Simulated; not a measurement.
## CsCl-type TlCl: band gap by level of theory

No measured gap is used here.

```
level (code)                        value (eV)  cell (Å³/atom)
-----------------------------  ---------------  --------------
LDA+SOC               1.43 (indirect)           28.35
BLYP                             2.21           28.35
PBEsol+SOC            1.51 (indirect)           28.35
RPBE                             2.25           28.35
PBE-D3(BJ)                       2.23           30.06
PBE-D4                           2.28           30.82
rVV10                            1.94           28.31
B3LYP (VWN-RPA form)             3.34           28.35
HSE06+SOC             2.40 (indirect)           28.35
PBE0                             3.49           28.35
Hartree–Fock                     8.23           28.35
```

Computed values are for a static lattice. Spin–orbit coupling is included only where a level's name says +SOC; with heavier elements it mostly lowers gaps and can invert bands.  PBE-D3(BJ), PBE-D4, rVV10: the gap is read on the k mesh or supercell of the run alone and can be too large. Values are at the measured cell; PBE-D3(BJ) at the level's own relaxed cell; PBE-D4 at the level's own relaxed cell; rVV10 at the level's own relaxed cell. In the PBE-D3(BJ) and PBE-D4 relaxations an interatomic distance lies near a switch of the dispersion term, which can move the cell and with it the gap. Cutoffs and k meshes differ between the levels. The program's density-functional and Hartree–Fock values are scalar-relativistic unless marked +SOC, with PAW data made under PBE.

The program is an electronic-structure code.
